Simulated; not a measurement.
Born–Oppenheimer molecular dynamics of AlClFH (4 atoms, charge 0, multiplicity 1). It starts at the highest image of a converged band. Of that band: Neighbouring images differ by up to 1.4 eV, so the band resolves the path poorly. A vibrational analysis at the climbing image gives one clearly imaginary mode, 1033i cm⁻¹: a first-order saddle point.

Computed with RKS B3LYP-D4/6-31G*.

* ensemble: NVE (velocity Verlet)
* time step: 0.5 fs
* steps asked: 200
* starting velocities drawn for: 100 K
* seed: 9040

Frames 5 fs apart, positions in Å, forces in eV/Å.

Velocities at 40.0 fs (Å/ps):

```
Al -13.57 0.27 3.79
H 43.68 9.27 -76.18
Cl 7.07 -0.44 0.76
F 3.75 -0.05 -2.76
```

```xyz
4
Properties=species:S:1:pos:R:3:forces:R:3 time_fs=40.0 energy_less_start_eV=-0.775 T=3093
Al -0.647 0.012 0.558 -0.56 -0.01 -0.46
H 2.949 -0.176 1.337 -0.67 0.17 -1.06
Cl 2.312 -0.001 0.174 0.98 -0.17 0.91
F -0.942 -0.006 -1.116 0.25 0.01 0.61
4
Properties=species:S:1:pos:R:3:forces:R:3 time_fs=45.0 energy_less_start_eV=-0.794 T=3166
Al -0.717 0.013 0.574 -0.47 -0.02 -0.78
H 3.236 -0.144 1.056 0.69 -0.11 0.79
Cl 2.346 -0.003 0.174 -0.45 0.12 -0.93
F -0.921 -0.006 -1.125 0.24 0.02 0.92
4
Properties=species:S:1:pos:R:3:forces:R:3 time_fs=50.0 energy_less_start_eV=-0.669 T=2687
Al -0.792 0.014 0.584 -0.28 -0.01 -0.85
H 3.571 -0.128 0.905 -2.15 0.22 -1.27
Cl 2.381 -0.004 0.170 2.28 -0.22 1.19
F -0.898 -0.006 -1.123 0.15 0.01 0.94
4
Properties=species:S:1:pos:R:3:forces:R:3 time_fs=55.0 energy_less_start_eV=-0.726 T=2913
Al -0.869 0.015 0.586 -0.18 -0.01 -0.57
H 3.575 -0.076 0.544 3.00 -0.18 1.03
Cl 2.426 -0.006 0.171 -2.89 0.18 -1.10
F -0.873 -0.006 -1.109 0.07 0.01 0.64
4
Properties=species:S:1:pos:R:3:forces:R:3 time_fs=60.0 energy_less_start_eV=-0.708 T=2841
Al -0.947 0.016 0.583 -0.06 0.00 -0.10
H 3.859 -0.041 0.284 -2.45 0.06 -0.18
Cl 2.464 -0.008 0.169 2.49 -0.06 0.14
F -0.847 -0.006 -1.087 0.02 0.00 0.13
4
Properties=species:S:1:pos:R:3:forces:R:3 time_fs=65.0 energy_less_start_eV=-0.841 T=3348
Al -1.026 0.017 0.579 -0.09 0.01 0.35
H 3.763 0.001 0.015 1.03 0.01 -0.10
Cl 2.512 -0.010 0.167 -1.00 -0.01 0.09
F -0.820 -0.005 -1.064 0.06 0.00 -0.33
4
Properties=species:S:1:pos:R:3:forces:R:3 time_fs=70.0 energy_less_start_eV=-0.832 T=3312
Al -1.107 0.018 0.579 -0.08 0.01 0.41
H 3.801 0.051 -0.303 -1.04 -0.05 0.40
Cl 2.558 -0.013 0.166 1.06 0.05 -0.39
F -0.792 -0.005 -1.044 0.07 -0.01 -0.41
4
Properties=species:S:1:pos:R:3:forces:R:3 time_fs=75.0 energy_less_start_eV=-0.811 T=3234
Al -1.187 0.019 0.581 0.01 0.00 0.05
H 3.749 0.089 -0.544 -1.31 -0.12 0.80
Cl 2.606 -0.015 0.163 1.31 0.11 -0.78
F -0.764 -0.005 -1.030 -0.01 0.00 -0.06
4
Properties=species:S:1:pos:R:3:forces:R:3 time_fs=80.0 energy_less_start_eV=-0.821 T=3271
Al -1.268 0.020 0.584 0.19 -0.01 -0.46
H 3.522 0.119 -0.724 1.13 0.19 -1.21
Cl 2.658 -0.016 0.159 -1.15 -0.19 1.24
F -0.737 -0.005 -1.015 -0.18 0.01 0.43
4
Properties=species:S:1:pos:R:3:forces:R:3 time_fs=85.0 energy_less_start_eV=-0.687 T=2761
Al -1.347 0.021 0.583 0.38 -0.01 -0.82
H 3.446 0.167 -1.022 -1.41 -0.34 2.15
Cl 2.707 -0.019 0.158 1.37 0.34 -2.12
F -0.711 -0.004 -0.996 -0.35 0.02 0.78
4
Properties=species:S:1:pos:R:3:forces:R:3 time_fs=90.0 energy_less_start_eV=-0.744 T=2984
Al -1.422 0.022 0.575 0.47 -0.02 -0.87
H 3.135 0.162 -0.989 0.90 0.47 -2.96
Cl 2.762 -0.019 0.147 -0.96 -0.47 3.00
F -0.690 -0.004 -0.967 -0.42 0.02 0.84
4
Properties=species:S:1:pos:R:3:forces:R:3 time_fs=95.0 energy_less_start_eV=-0.733 T=2935
Al -1.494 0.023 0.559 0.41 -0.01 -0.64
H 2.892 0.201 -1.232 -0.21 -0.40 2.45
Cl 2.814 -0.021 0.145 0.14 0.40 -2.42
F -0.673 -0.003 -0.927 -0.34 0.02 0.60
```

Of the whole run (100 fs, mean temperature of the second half 3121 K): The conserved energy stayed within 0.48 meV per atom of its start (net change -0.43 meV per atom), so the integration is sound. The kinetic energy rose, since the run started high on the potential surface and went downhill. It ends in pieces (AlF + ClH), so much of that is their flight and rotation, not heat. A run of 0.1 ps of so small a system gives no equilibrium averages. The orbitals stay closed-shell, which can raise the energy where a bond breaks towards radicals; this wasn't checked here.

Time of the run: 3.7 min on 1 thread of Arm Neoverse V2 (shared host), peak memory 0.097 GiB.
